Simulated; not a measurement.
Born–Oppenheimer molecular dynamics of H9NSi2 (12 atoms, charge 0, multiplicity 1). It starts at the highest image of a converged band. Of that band: Neighbouring images differ by up to 1.7 eV, so the band resolves the path poorly. A vibrational analysis at the climbing image gives one clearly imaginary mode, 1429i cm⁻¹: a first-order saddle point.

All numbers below come from RKS PBE0-D4/6-31G* in the program.

```json
{"ensemble": "NVE (velocity Verlet)", "time step": "0.5 fs", "steps asked": "200", "starting velocities drawn for": "100 K", "seed": "11636"}
```

Frames 2.5 fs apart, positions in Å, forces in eV/Å.

Velocities at 30 fs (Å/ps):

```
Si 7.60 0.52 -3.69
H 8.36 -4.94 -1.27
H -4.97 -3.18 -37.53
H -17.45 -16.45 29.45
H 2.33 45.64 -10.77
N -9.09 -10.18 10.59
H -13.19 35.25 -5.81
Si -0.97 2.99 -1.03
H -3.91 4.53 3.27
H 10.05 -4.01 0.00
H -10.85 5.91 4.04
H -28.81 -18.87 3.23
```

```xyz
12
Properties=species:S:1:pos:R:3:forces:R:3 time_fs=30 energy_less_start_eV=-0.634 T=591
Si -0.282 0.086 -0.070 1.03 0.31 -0.44
H 0.392 -1.099 0.784 -0.77 0.88 -0.63
H 0.831 1.113 -0.021 0.05 -0.21 0.29
H -1.375 1.117 -0.345 0.20 0.31 -0.40
H -0.166 -0.356 -1.512 -0.04 -0.46 0.27
N -1.966 -0.213 1.210 -0.75 -1.23 0.96
H -2.707 -0.459 0.536 0.29 0.22 0.26
Si -2.389 1.274 2.129 0.13 0.27 0.14
H -3.385 0.865 3.159 -0.08 0.12 -0.08
H -1.169 1.759 2.833 -0.03 -0.15 -0.12
H -2.888 2.319 1.212 -0.16 -0.03 0.04
H -1.943 -0.987 1.893 0.12 -0.02 -0.28
12
Properties=species:S:1:pos:R:3:forces:R:3 time_fs=32.5 energy_less_start_eV=-0.604 T=567
Si -0.263 0.088 -0.080 0.35 0.37 -0.39
H 0.390 -1.084 0.761 -0.66 0.79 -0.61
H 0.824 1.103 -0.104 0.40 0.15 0.44
H -1.410 1.085 -0.284 0.45 0.34 -0.43
H -0.161 -0.259 -1.533 -0.07 -0.72 0.02
N -1.990 -0.241 1.239 -0.77 -0.57 0.73
H -2.729 -0.368 0.531 0.34 -0.25 0.32
Si -2.391 1.281 2.126 0.32 -0.06 0.43
H -3.396 0.881 3.164 0.04 0.20 -0.13
H -1.147 1.745 2.828 -0.24 -0.10 -0.21
H -2.919 2.332 1.223 -0.06 -0.12 0.04
H -2.014 -1.034 1.893 -0.12 -0.03 -0.21
12
Properties=species:S:1:pos:R:3:forces:R:3 time_fs=35 energy_less_start_eV=-0.621 T=580
Si -0.242 0.090 -0.090 -0.32 1.26 -0.99
H 0.351 -1.026 0.705 -0.15 -0.07 -0.01
H 0.839 1.100 -0.162 0.49 0.27 0.49
H -1.419 1.074 -0.248 0.62 0.25 -0.31
H -0.161 -0.203 -1.552 -0.10 -0.81 -0.08
N -2.018 -0.271 1.270 -0.50 0.32 0.57
H -2.733 -0.292 0.543 0.02 -0.66 -0.02
Si -2.393 1.289 2.125 0.31 -0.53 0.53
H -3.405 0.909 3.162 0.05 0.23 -0.05
H -1.138 1.725 2.811 -0.18 0.05 -0.15
H -2.953 2.337 1.237 0.04 -0.16 -0.01
H -2.092 -1.084 1.881 -0.30 -0.14 0.04
12
Properties=species:S:1:pos:R:3:forces:R:3 time_fs=37.5 energy_less_start_eV=-0.603 T=567
Si -0.222 0.096 -0.103 -0.55 2.60 -2.03
H 0.303 -0.975 0.649 0.49 -1.31 0.90
H 0.882 1.111 -0.191 0.22 0.00 0.48
H -1.391 1.078 -0.230 0.52 0.17 -0.11
H -0.166 -0.196 -1.575 -0.11 -0.73 0.05
N -2.047 -0.300 1.304 -0.52 0.63 0.37
H -2.735 -0.255 0.555 -0.08 -0.80 -0.18
Si -2.394 1.295 2.125 0.11 -1.04 0.48
H -3.412 0.949 3.157 -0.01 0.20 0.12
H -1.139 1.709 2.785 0.08 0.23 -0.01
H -2.985 2.334 1.250 0.12 -0.12 -0.13
H -2.187 -1.139 1.870 -0.28 0.16 0.06
12
Properties=species:S:1:pos:R:3:forces:R:3 time_fs=40 energy_less_start_eV=-0.730 T=665
Si -0.203 0.106 -0.120 0.32 2.15 -1.97
H 0.281 -0.994 0.641 0.35 -0.99 0.74
H 0.938 1.122 -0.191 -0.11 -0.34 0.39
H -1.334 1.093 -0.219 0.14 0.20 0.10
H -0.178 -0.232 -1.594 -0.10 -0.53 0.25
N -2.080 -0.326 1.339 -0.92 0.62 -0.10
H -2.740 -0.264 0.558 0.12 -0.66 -0.01
Si -2.394 1.299 2.125 -0.14 -1.41 0.43
H -3.418 1.002 3.159 -0.02 0.17 0.26
H -1.136 1.706 2.759 0.24 0.32 0.07
H -3.010 2.324 1.254 0.18 -0.07 -0.25
H -2.297 -1.185 1.863 -0.06 0.56 0.10
12
Properties=species:S:1:pos:R:3:forces:R:3 time_fs=42.5 energy_less_start_eV=-0.892 T=790
Si -0.183 0.121 -0.141 1.43 0.25 -0.94
H 0.279 -1.066 0.674 -0.21 0.47 -0.19
H 0.989 1.113 -0.169 -0.22 -0.48 0.23
H -1.270 1.120 -0.203 -0.30 0.28 0.22
H -0.196 -0.299 -1.599 -0.08 -0.27 0.35
N -2.116 -0.350 1.375 -1.11 0.82 -0.53
H -2.738 -0.311 0.559 0.20 -0.31 0.00
Si -2.395 1.300 2.127 -0.28 -1.53 0.48
H -3.426 1.065 3.176 0.08 0.15 0.25
H -1.119 1.721 2.736 0.10 0.24 -0.03
H -3.024 2.309 1.244 0.23 -0.07 -0.29
H -2.411 -1.200 1.863 0.15 0.45 0.44
12
Properties=species:S:1:pos:R:3:forces:R:3 time_fs=45 energy_less_start_eV=-0.967 T=848
Si -0.160 0.137 -0.164 1.59 -0.94 -0.14
H 0.265 -1.113 0.699 -0.45 1.24 -0.64
H 1.028 1.077 -0.133 -0.04 -0.32 0.01
H -1.221 1.162 -0.173 -0.38 0.12 0.25
H -0.218 -0.383 -1.584 -0.06 0.00 0.27
N -2.157 -0.370 1.407 -1.00 1.02 -0.52
H -2.725 -0.378 0.559 0.12 0.04 -0.17
Si -2.397 1.298 2.130 -0.34 -1.39 0.48
H -3.428 1.137 3.207 0.25 0.11 0.11
H -1.097 1.750 2.711 -0.17 0.07 -0.17
H -3.025 2.290 1.218 0.27 -0.11 -0.21
H -2.517 -1.188 1.890 0.20 0.18 0.73
12
Properties=species:S:1:pos:R:3:forces:R:3 time_fs=47.5 energy_less_start_eV=-1.114 T=962
Si -0.134 0.150 -0.188 0.93 -1.02 0.22
H 0.226 -1.091 0.688 -0.40 1.13 -0.47
H 1.066 1.023 -0.097 0.30 0.00 -0.21
H -1.193 1.210 -0.129 -0.07 -0.30 0.16
H -0.244 -0.466 -1.554 -0.03 0.24 0.03
N -2.202 -0.386 1.438 -1.02 0.79 -0.13
H -2.704 -0.442 0.550 0.11 0.19 -0.02
Si -2.399 1.293 2.133 -0.39 -1.13 0.26
H -3.416 1.215 3.245 0.34 0.02 -0.03
H -1.085 1.783 2.677 -0.30 -0.08 -0.21
H -3.010 2.264 1.179 0.24 -0.13 -0.08
H -2.611 -1.164 1.957 0.28 0.31 0.47
12
Properties=species:S:1:pos:R:3:forces:R:3 time_fs=50 energy_less_start_eV=-1.250 T=1067
Si -0.106 0.162 -0.211 0.24 -0.07 -0.04
H 0.163 -1.006 0.653 -0.17 0.12 0.36
H 1.121 0.968 -0.072 0.44 0.19 -0.40
H -1.169 1.241 -0.077 0.25 -0.60 -0.01
H -0.272 -0.536 -1.522 0.00 0.40 -0.23
N -2.251 -0.398 1.468 -0.97 0.67 0.41
H -2.677 -0.497 0.542 0.05 0.15 0.34
Si -2.402 1.286 2.138 -0.42 -0.88 -0.15
H -3.385 1.294 3.281 0.28 -0.09 -0.09
H -1.089 1.811 2.630 -0.15 -0.14 -0.12
H -2.981 2.231 1.135 0.14 -0.10 0.03
H -2.688 -1.122 2.051 0.29 0.36 -0.08
12
Properties=species:S:1:pos:R:3:forces:R:3 time_fs=52.5 energy_less_start_eV=-1.255 T=1071
Si -0.078 0.174 -0.234 0.25 1.03 -0.67
H 0.091 -0.914 0.641 0.03 -1.08 1.36
H 1.200 0.922 -0.073 0.16 0.09 -0.55
H -1.132 1.238 -0.025 0.26 -0.49 -0.18
H -0.299 -0.582 -1.503 0.06 0.50 -0.34
N -2.305 -0.407 1.500 -0.51 1.08 0.94
H -2.648 -0.543 0.552 -0.18 0.01 0.33
Si -2.406 1.276 2.142 -0.36 -0.67 -0.61
H -3.337 1.367 3.313 0.10 -0.20 -0.04
H -1.101 1.831 2.577 0.15 -0.13 0.02
H -2.944 2.192 1.092 -0.01 -0.02 0.07
H -2.749 -1.061 2.142 0.05 -0.13 -0.32
12
Properties=species:S:1:pos:R:3:forces:R:3 time_fs=55 energy_less_start_eV=-1.326 T=1125
Si -0.048 0.187 -0.258 0.92 0.13 -0.14
H 0.019 -0.878 0.702 0.03 -0.55 0.82
H 1.288 0.881 -0.105 -0.28 -0.11 -0.60
H -1.081 1.207 0.017 -0.07 0.04 -0.25
H -0.323 -0.599 -1.503 0.13 0.53 -0.26
N -2.361 -0.412 1.536 -0.11 1.40 1.32
H -2.629 -0.588 0.580 -0.35 -0.11 0.10
Si -2.411 1.266 2.144 -0.15 -0.36 -0.89
H -3.283 1.429 3.342 -0.08 -0.26 0.00
H -1.105 1.844 2.525 0.32 -0.15 0.10
H -2.907 2.151 1.053 -0.16 0.07 0.09
H -2.808 -1.008 2.215 -0.19 -0.63 -0.30
12
Properties=species:S:1:pos:R:3:forces:R:3 time_fs=57.5 energy_less_start_eV=-1.363 T=1154
Si -0.017 0.201 -0.283 1.19 -1.46 1.01
H -0.050 -0.871 0.807 0.19 0.60 -0.55
H 1.360 0.835 -0.173 -0.48 -0.15 -0.50
H -1.035 1.179 0.044 -0.40 0.58 -0.24
H -0.339 -0.584 -1.519 0.17 0.45 -0.13
N -2.417 -0.411 1.578 -0.26 0.85 1.31
H -2.630 -0.639 0.617 -0.26 -0.03 0.22
Si -2.416 1.254 2.145 0.15 0.15 -0.86
H -3.234 1.476 3.371 -0.17 -0.29 -0.04
H -1.092 1.847 2.478 0.19 -0.26 0.09
H -2.880 2.115 1.020 -0.26 0.13 0.13
H -2.876 -0.990 2.269 -0.08 -0.56 -0.44
```

Of the whole run (100 fs, mean temperature of the second half 1226 K): The conserved energy stayed within 0.058 meV per atom of its start (net change -0.031 meV per atom), so the integration is sound. The kinetic energy rose, since the run started high on the potential surface and went downhill. It ends in pieces (H4Si + H5NSi), so much of that is their flight and rotation, not heat. A run of 0.1 ps of so small a system gives no equilibrium averages. The orbitals stay closed-shell, which can raise the energy where a bond breaks towards radicals; this wasn't checked here.

Run time: 10 min on 1 thread of Arm Neoverse V2 (shared host), peak memory 0.14 GiB.
